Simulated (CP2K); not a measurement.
# One shape, several levels: C4H11N (tert-butylamine)

Aim: a comparison of 5 runs (HF/STO-3G, DFTB2-UFF, GFN2-xTB, PM3, PM6) of C4H11N (tert-butylamine). 

Program for the calculation: CP2K 2026.2.

4 further runs of the same task are left out: 2 that didn't finish, 2 set aside as unsound or not needed.

### 1 The system as given

C4H11N has 16 atoms, charge 0, and is taken as a singlet. SMILES: `CC(C)(C)N`. The C2–C3 distance was set to 1.980 Å, away from the relaxed value.

Bond lengths: C1–C2 1.523 Å, C2–C4 1.530 Å, C2–N5 1.464 Å, C1–H6 1.092 Å, C1–H7 1.094 Å, C1–H8 1.092 Å, C3–H9 1.094 Å, C3–H10 1.092 Å, C3–H11 1.092 Å, C4–H12 1.094 Å, C4–H13 1.094 Å, C4–H14 1.094 Å, N5–H15 1.014 Å, N5–H16 1.014 Å. Some angles: C1–C2–C4 109.8°, C1–C2–N5 107.4°, C4–C2–N5 112.4°, C2–C1–H6 110.3°, C2–C1–H7 110.8°, C2–C1–H8 111.0°, C2–C4–H12 110.6°, C2–C4–H13 111.7°, C2–C4–H14 110.6°, C2–N5–H15 110.0°. A long bond or contact: C2–C3 1.980 Å.

### 2 A single-point energy at HF/STO-3G (run 1)

File mol.inp:

```
&FORCE_EVAL
  METHOD Quickstep
  &DFT
    BASIS_SET_FILE_NAME ./sto_3g.basis
    POTENTIAL_FILE_NAME POTENTIAL
    &QS
      METHOD GAPW
      EPS_DEFAULT 1.0E-10
    &END QS
    &MGRID
      CUTOFF 280
      REL_CUTOFF 50
      NGRIDS 4
    &END MGRID
    &POISSON
      PERIODIC NONE
      POISSON_SOLVER MULTIPOLE
    &END POISSON
    &SCF
      SCF_GUESS ATOMIC
      EPS_SCF 1.0E-07
      MAX_SCF 80
      ADDED_MOS 10
      &DIAGONALIZATION
        ALGORITHM STANDARD
      &END DIAGONALIZATION
      &MIXING
        METHOD DIRECT_P_MIXING
        ALPHA 0.4
      &END MIXING
    &END SCF
    &XC
      &XC_FUNCTIONAL NONE
      &END XC_FUNCTIONAL
      &HF
        FRACTION 1
        &SCREENING
          EPS_SCHWARZ 1.0E-10
        &END SCREENING
        &MEMORY
          MAX_MEMORY 1050
        &END MEMORY
      &END HF
    &END XC
    &PRINT
      &MOMENTS
        PERIODIC F
        REFERENCE COM
        MAX_MOMENT 1
      &END MOMENTS
      &MO ON
        ENERGIES T
        OCCUPATION_NUMBERS T
        NDIGITS 6
        &EACH
          QS_SCF 0
        &END EACH
        ADD_LAST NUMERIC
      &END MO
      &LOWDIN ON
      &END LOWDIN
      &HIRSHFELD OFF
      &END HIRSHFELD
    &END PRINT
  &END DFT
  &SUBSYS
    &CELL
      ABC 11.5 10.7 10.9
      PERIODIC NONE
    &END CELL
    &COORD
      C     -0.664353     0.577268    -1.486064
      C     -0.485253     0.016468    -0.081464
      C      1.355300     0.368900     0.557100
      C     -0.750553    -1.490032    -0.088564
      N     -1.402153     0.740768     0.800536
      H     -0.475553     1.652368    -1.491564
      H     -1.684853     0.409468    -1.843764
      H      0.018747     0.095968    -2.189664
      H      1.492100    -0.009500     1.574800
      H      1.554700     1.442100     0.564700
      H      2.092300    -0.121800    -0.082800
      H     -0.637453    -1.906132     0.916836
      H     -0.059253    -2.019532    -0.750664
      H     -1.768753    -1.700532    -0.428764
      H     -1.321053     0.389668     1.748636
      H     -2.361053     0.578668     0.512536
    &END COORD
    &TOPOLOGY
      &CENTER_COORDINATES
      &END CENTER_COORDINATES
    &END TOPOLOGY
    &KIND C
      BASIS_SET STO-3G
      POTENTIAL ALL
      LEBEDEV_GRID 194
      RADIAL_GRID 100
    &END KIND
    &KIND N
      BASIS_SET STO-3G
      POTENTIAL ALL
      LEBEDEV_GRID 194
      RADIAL_GRID 100
    &END KIND
    &KIND H
      BASIS_SET STO-3G
      POTENTIAL ALL
      LEBEDEV_GRID 194
      RADIAL_GRID 100
    &END KIND
  &END SUBSYS
&END FORCE_EVAL
&GLOBAL
  PROJECT mol
  RUN_TYPE ENERGY
  PRINT_LEVEL MEDIUM
&END GLOBAL
```

The run is started by

```
$ OMP_NUM_THREADS=1 cp2k.psmp -i mol.inp -o mol.out
```

What it wrote:

```text
CP2K| version string:                                       CP2K version 2026.2
[...]
 GLOBAL| Method name                                                        CP2K
[...]
 GLOBAL| Run type                                                         ENERGY
[...]
 DFT| Spin restricted Kohn-Sham (RKS) calculation                            RKS
 DFT| Multiplicity                                                             1
[...]
 DFT| Charge                                                                   0
[...]
 QS| Method:                                                                GAPW
[...]
 QS| Density cutoff [a.u.]:                                                140.0
[...]
 QS| Relative density cutoff [a.u.]:                                        25.0
[...]
                             - Atoms:                                         16
[...]
                             - Spherical basis functions:                     36
[...]
 Number of electrons:                                                         42
[...]
     1 P_Mix/Diag. 0.40E+00    1.1     1.13073395      -208.3413181569 -2.08E+02
[...]
    15 DIIS/Diag.  0.11E-06    0.3     0.00000008      -209.7019215696 -1.05E-12
  *** SCF run converged in    15 steps ***
[...]
  Overlap energy of the core charge distribution:               0.00000778592995
  Self energy of the core charge distribution:               -179.76577676695274
  Core Hamiltonian energy:                                    -28.78438921524952
  Hartree energy:                                              72.96586685602361
  Exchange-correlation energy:                                  0.00000000000000
  Hartree-Fock Exchange energy:                               -31.29759928031812
[...]
 ENERGY| Total FORCE_EVAL ( QS ) energy [hartree]           -209.701921569584982
[...]
```

Run time: 7.2 s. Hardware: 1 thread of Arm Neoverse V1, shared host; peak memory 0.65 GiB.

### 3 A single-point energy at DFTB2-UFF (run 2)

File gas.inp:

```
&GLOBAL
   PROJECT_NAME gas
   RUN_TYPE ENERGY
   PRINT_LEVEL MEDIUM
&END

&FORCE_EVAL
   METHOD Quickstep
   &DFT
      &QS
         METHOD DFTB
         EPS_DEFAULT 1.0E-10
         &DFTB
            SELF_CONSISTENT T
            DISPERSION T
            &PARAMETER
               PARAM_FILE_PATH DFTB/scc
               PARAM_FILE_NAME scc_parameter
               UFF_FORCE_FIELD uff_table
            &END
         &END
      &END
      &POISSON
         PERIODIC NONE
         POISSON_SOLVER ANALYTIC
      &END
      &SCF
         SCF_GUESS ATOMIC
         EPS_SCF 1.0E-07
         MAX_SCF 40
         &OT
            MINIMIZER CG
            PRECONDITIONER FULL_SINGLE_INVERSE
         &END
         &OUTER_SCF
            EPS_SCF 1.0E-07
            MAX_SCF 10
         &END
      &END
      &PRINT
         &MOMENTS
            PERIODIC F
            REFERENCE COM
            MAX_MOMENT 1
         &END
         &MO_CUBES
            NLUMO 3
            NHOMO -1
            WRITE_CUBE F
         &END
         &HIRSHFELD OFF
         &END
      &END
   &END
   &SUBSYS
      &CELL
         ABC 20.5 19.7 19.9
         PERIODIC NONE
      &END
      &COORD
         UNIT bohr
         C     -1.2554452     1.0908784    -2.8082540
         C     -0.9169953     0.0311200    -0.1539446
         C      2.5611458     0.6971200     1.0527664
         C     -1.4183396    -2.8157524    -0.1673617
         N     -2.6496852     1.3998486     1.5127938
         H     -0.8986649     3.1225230    -2.8186475
         H     -3.1839107     0.7737824    -3.4842090
         H      0.0354267     0.1813532    -4.1378653
         H      2.8196604    -0.0179524     2.9759407
         H      2.9379572     2.7251740     1.0671283
         H      3.9538740    -0.2301686    -0.1564693
         H     -1.2046116    -3.6020674     1.7325689
         H     -0.1119719    -3.8163624    -1.4185494
         H     -3.3424588    -3.2135397    -0.8102465
         H     -2.4964284     0.7363658     3.3044431
         H     -4.4617435     1.0935240     0.9685527
      &END
      &TOPOLOGY
         &CENTER_COORDINATES
         &END
      &END
   &END
&END
```

The run is started by

```
$ OMP_NUM_THREADS=1 cp2k.psmp gas.inp > gas.out
```

What it wrote:

```text
CP2K| version string:                                       CP2K version 2026.2
[...]
 GLOBAL| Method name                                                        CP2K
[...]
 GLOBAL| Run type                                                         ENERGY
[...]
                             - Atoms:                                         16
[...]
                             - Spherical basis functions:                     31
[...]
 Number of electrons:                                                         32
[...]
     1 OT CG       0.80E-01    0.0     0.18215927       -10.0305440029 -1.00E+01
[...]
    32 OT CG       0.79E-01    0.0     0.00000010       -13.2860417639 -4.39E-13
  *** SCF run converged in    32 steps ***
[...]
 TB_DIPOLE| Moment [Debye]         -0.78665855      -0.66308044      -0.07928226
 TB_DIPOLE| Derivative [a.u.]       0.00000000       0.00000000       0.00000000
 *** WARNING in qs_scf_post_tb.F:608 :: Printing of MO cube files not ***
 *** implemented for TB methods.                                      ***
 ENERGY| Total FORCE_EVAL ( QS ) energy [hartree]            -13.286041763859110
[...]
```

Wall time 0.64 s (1 thread of Arm Neoverse V1, shared host).

Runs 3 to 4 aren't shown in full; the table further down has their settings and results.

### 4 The energy at PM6 (run 5)

File qs.inp:

```
&GLOBAL
  PROJECT qs
  RUN_TYPE ENERGY
  PRINT_LEVEL MEDIUM
&END GLOBAL

&FORCE_EVAL
  METHOD QS
  &DFT
    CHARGE 0
    MULTIPLICITY 1
    &QS
      METHOD PM6
      EPS_DEFAULT 1.0E-10
      &SE
        &COULOMB
          CUTOFF [angstrom] 50
          RC_RANGE [angstrom] 0
        &END COULOMB
        &EXCHANGE
          CUTOFF [angstrom] 50
          RC_RANGE [angstrom] 0
        &END EXCHANGE
      &END SE
    &END QS
    ! isolated system
    &POISSON
      PERIODIC NONE
      POISSON_SOLVER ANALYTIC
    &END POISSON
    &SCF
      SCF_GUESS ATOMIC
      EPS_SCF 1.0E-06
      MAX_SCF 150
      ADDED_MOS 8
      &DIAGONALIZATION
        ALGORITHM STANDARD
      &END DIAGONALIZATION
      &MIXING
        METHOD DIRECT_P_MIXING
        ALPHA 0.4
      &END MIXING
    &END SCF
    &PRINT
      &MOMENTS
        PERIODIC F
        REFERENCE COM
        MAX_MOMENT 1
      &END MOMENTS
      &MO ON
        ENERGIES T
        OCCUPATION_NUMBERS T
        NDIGITS 6
        &EACH
          QS_SCF 0
        &END EACH
        ADD_LAST NUMERIC
      &END MO
      &HIRSHFELD OFF
      &END HIRSHFELD
    &END PRINT
  &END DFT
  &SUBSYS
    ! box in angstrom
    &CELL
      ABC [angstrom] 12.5 11.7 11.9
      PERIODIC NONE
    &END CELL
    &COORD
      C     -0.664353     0.577268    -1.486064
      C     -0.485253     0.016468    -0.081464
      C      1.355300     0.368900     0.557100
      C     -0.750553    -1.490032    -0.088564
      N     -1.402153     0.740768     0.800536
      H     -0.475553     1.652368    -1.491564
      H     -1.684853     0.409468    -1.843764
      H      0.018747     0.095968    -2.189664
      H      1.492100    -0.009500     1.574800
      H      1.554700     1.442100     0.564700
      H      2.092300    -0.121800    -0.082800
      H     -0.637453    -1.906132     0.916836
      H     -0.059253    -2.019532    -0.750664
      H     -1.768753    -1.700532    -0.428764
      H     -1.321053     0.389668     1.748636
      H     -2.361053     0.578668     0.512536
    &END COORD
    &TOPOLOGY
      &CENTER_COORDINATES
      &END CENTER_COORDINATES
    &END TOPOLOGY
  &END SUBSYS
&END FORCE_EVAL
```

The run is started by

```
$ OMP_NUM_THREADS=1 cp2k.psmp -i qs.inp > qs.out 2>&1
```

What it wrote:

```text
CP2K| version string:                                       CP2K version 2026.2
[...]
 GLOBAL| Method name                                                        CP2K
[...]
 GLOBAL| Run type                                                         ENERGY
[...]
                             - Atoms:                                         16
[...]
                             - Spherical basis functions:                     31
[...]
 Number of electrons:                                                         32
[...]
     1 P_Mix/Diag. 0.40E+00    0.0     0.82561094       -20.4510616780 -2.05E+01
[...]
    16 DIIS/Diag.  0.16E-06    0.0     0.00000030       -30.0707703419 -6.13E-12
  *** SCF run converged in    16 steps ***
  Core-core repulsion energy [eV]:                           2696.03650336842884
  Core Hamiltonian energy [eV]:                             -1304.33000262137512
  Two-electron integral energy [eV]:                        -4419.94755076505680
  Electronic energy [eV]:                                   -3514.30377800390397
  Total energy [eV]:                                         -818.26727463547491
  Atomic reference energy [eV]:                               818.86933081696418
  Heat of formation [kcal/mol]:                                13.88374647072851
[...]
 SE_DIPOLE| Moment [Debye]          0.66322549       1.94851441       0.24958381
 SE_DIPOLE| Derivative [a.u.]       0.00000000       0.00000000       0.00000000
 ENERGY| Total FORCE_EVAL ( QS ) energy [hartree]            -30.070770341888441
[...]
```

Run time: 0.26 s. Hardware: 1 thread of Arm Neoverse V1, shared host.

### 5 All runs side by side

```csv
run,level,scheme,iteration cap,energy (Eh),dipole moment (D),HOMO energy (eV),LUMO energy (eV),wall time
1,HF/STO-3G,GAPW,80,-209.701922,1.46,-8.24,9.66,7.2 s
2,DFTB2-UFF,–,40,-13.286042,1.03,–,–,0.64 s
3,GFN2-xTB,–,150,-17.032958,0.74,-9.87,-4.90,0.28 s
4,PM3,–,150,-29.592843,1.34,-9.41,1.43,0.26 s
5,PM6,–,150,-30.070770,2.07,-9.38,1.87,0.26 s
```

### 6 Results

| quantity | value |
| --- | --- |
| run 5: total energy | -30.07077 Eh |
| run 5: dipole moment | 2.07 D |
| run 5: HOMO energy | -9.38 eV |
| run 5: LUMO energy | 1.87 eV |
| run 5: HOMO–LUMO gap | 11.25 eV |
| run 5: heat of formation | 13.9 kcal/mol |

In words: The dipole moment (its size) runs from 0.74 D (GFN2-xTB) to 2.07 D (PM6). Some of these are taken from atomic charges alone. Over runs 1, 3, 4, 5 the HOMO–LUMO gap runs from 4.97 eV (GFN2-xTB) to 17.90 eV (HF/STO-3G). The two ends differ in method and basis and Hamiltonian. In run 1 the basis is minimal, so the values are rough. Force-field and semi-empirical energies have zeros of their own, so their totals don't compare. All runs together took 8.7 s, the longest 7.2 s.
